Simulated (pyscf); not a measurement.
## Four-centre exchange: H₂Ga–SeH + hydrogen chloride (HCl) → H₂Se + Cl–GaH₂

Gas phase, singlet surface, charge 0. Bonds broken: Se1–Ga2, Cl6–H7. Bonds formed: Se1–H7, Ga2–Cl6. Structures and frequencies: ωB97X-D3(BJ)/def2-SVP in PySCF. Correlated levels are frozen-core, on RHF or UHF. ΔMP2 is the change of the MP2 total energy from the triple- to the quadruple-zeta basis.

Transition state (Å):

```xyz
7

Se    -1.6469     1.0499     0.4416
Ga     0.0129     0.0106    -1.0694
H     -0.6354     1.7843     1.2085
H     -0.7187    -0.6351    -2.2780
H      1.4008     0.6987    -0.9540
Cl    -0.0216    -1.7100     0.6746
H     -0.9807    -0.5552     0.9620
```

One imaginary mode, 700i cm⁻¹; descent along it reached the two sides named, in the forms told below.

| bond | change | reactant side (Å) | saddle | product side |
|---|---|---|---|---|
| Se1–Ga2 | breaks | 2.356 | 2.473 | 2.7 |
| Cl6–H7 | breaks | 1.301 | 1.528 | 3.3 |
| Se1–H7 | forms | 2.6 | 1.814 | 1.466 |
| Ga2–Cl6 | forms | 2.8 | 2.450 | 2.194 |

Electronic energies relative to the separated reactants (kcal/mol):

```
level                             barrier  reaction energy  reverse barrier
--------------------------------  -------  ---------------  ---------------
ωB97X-D3(BJ)/def2-TZVP               -3.5             -2.2             -1.3
PBE/def2-TZVP                        -6.0             -2.8             -3.2
r²SCAN/def2-TZVP                     -6.2             -3.5             -2.7
B3LYP-D3(BJ)/def2-TZVP               -2.9             -3.9              1.0
PBE0-D3(BJ)/def2-TZVP                -5.3             -2.9             -2.3
M06-2X/def2-TZVP                     -2.7             -4.5              1.8
ωB97M-D3(BJ)/def2-TZVP               -0.2             -4.4              4.2
HF/def2-TZVP                         14.3             -6.8             21.1
MP2/def2-QZVPP                       -2.9             -2.2             -0.7
CCSD/def2-TZVPP                       2.8             -3.2              6.0
CCSD(T)/def2-TZVPP                    0.1             -2.7              2.9
CCSD(T)/def2-TZVPP + ΔMP2(QZVPP)     -0.3             -2.5              2.2
```

With CCSD(T)/def2-TZVPP + ΔMP2(QZVPP) energies and thermal terms (ideal gas, 1 atm, RRHO with modes under 100 cm⁻¹ raised to 100, one conformer, R ln 2 for chiral ones without a mode under 150 cm⁻¹), in kcal/mol:

| T (K) | ΔH‡ | ΔG‡ | ΔH | ΔG |
|---|---|---|---|---|
| 298 | -1.6 | 8.5 | -2.9 | -3.3 |
| 600 | -1.5 | 18.6 | -3.4 | -3.6 |
| 900 | -1.1 | 28.6 | -3.8 | -3.6 |
| 1200 | -0.6 | 38.5 | -4.1 | -3.5 |

On the reactant side the descent ends in a complex, 7.5 kcal/mol under the separated species and 4.0 kcal/mol under the saddle at ωB97X-D3(BJ)/def2-TZVP. On the product side the descent ends in an adduct with a Ga–Se contact, 16.0 kcal/mol under the separated species and 14.7 kcal/mol under the saddle at ωB97X-D3(BJ)/def2-TZVP. At ωB97X-D3(BJ)/def2-TZVP, PBE, r²SCAN, B3LYP-D3(BJ), PBE0-D3(BJ), M06-2X, ωB97M-D3(BJ)/def2-TZVP, MP2 and CCSD(T)/def2-TZVPP + ΔMP2(QZVPP) (but not CCSD(T)/def2-TZVPP alone) the saddle lies under the separated reactants, which points to a path from their complex (located at ωB97X-D3(BJ) alone). At ωB97X-D3(BJ)/def2-TZVP, PBE, r²SCAN, PBE0-D3(BJ), MP2 the saddle lies under the separated products, which points to a path from their complex (located at ωB97X-D3(BJ) alone). What is counted as broken (Ga–Se) persists as a longer contact in the product adduct; parting that adduct is a step of its own. This is the saddle that the search found; another between the same sides may lie lower. The CCSD(T) − MP2 part came from the unnamed code, without density fitting, on the same reference. The frozen core leaves the outer d or s,p core shells of the metals and heavy elements correlated in the MP2 and CC values, and def2-TZVPP describes them poorly, which can shift differences by a few kcal/mol. Elements up to Kr have no core potential and no relativistic terms here.
